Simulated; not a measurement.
Molecule: C7H15 (charge 0, doublet). It need not be the lowest isomer of its formula. SMILES: [CH2]CC(C)(C)CC
Structure (B3LYP-D3(BJ)/def2-TZVP minimum search):
```xyz
22

C     -1.8886    -1.2427    -0.0681
C     -1.0292    -0.4016     0.7990
C     -0.0040     0.5154     0.0554
C      0.8210     1.2602     1.1096
C     -0.7613     1.5385    -0.7976
C      0.9096    -0.3095    -0.8732
C      1.7177    -1.4255    -0.2158
H     -2.8098    -0.8609    -0.4858
H     -1.5761    -2.2309    -0.3763
H     -1.6523     0.2566     1.4134
H     -0.4684    -1.0357     1.4909
H      0.1782     1.8917     1.7269
H      1.5659     1.9040     0.6356
H      1.3449     0.5731     1.7756
H     -0.0643     2.2142    -1.2987
H     -1.3610     1.0465    -1.5651
H     -1.4302     2.1444    -0.1817
H      0.2905    -0.7396    -1.6655
H      1.5965     0.3849    -1.3678
H      2.3809    -1.0458     0.5630
H      1.0732    -2.1816     0.2359
H      2.3405    -1.9301    -0.9565
```
Charge 0, spin multiplicity 2.


Wanted: enthalpy of formation at 298 K (from the atomisation energy, B3LYP-D3(BJ)/def2-TZVP harmonic zero-point and thermal terms from the program, and the atoms' enthalpies of formation in the G2/97 table; no spin-orbit terms, and no core term in the frozen-core levels), in kJ/mol. Valence correlation only, unless marked. Open shells are spin-unrestricted. No spin-orbit coupling. Non-relativistic. The coupled-cluster limit lacks core correlation, which all-electron functionals hold. CBS marks a two-point X^-3 extrapolation of the correlation energy; Hartree-Fock from the larger set. [CCSD(T)-MP2]/basis is that difference in the basis named.

| level | program | enthalpy of formation at 298 K (kJ/mol) |
|---|---|---|
| HF/cc-pVTZ | unnamed code | 2084.2 |
| PBE-D3(BJ)/def2-TZVPD | unnamed code + dftd3 | -135.5 |

Task: Estimate the value at RI-MP2/CBS(cc-pVTZ,cc-pVQZ)+[CCSD(T)-MP2]/cc-pVTZ as computed with an electronic-structure code.

Result: 13.2 kJ/mol
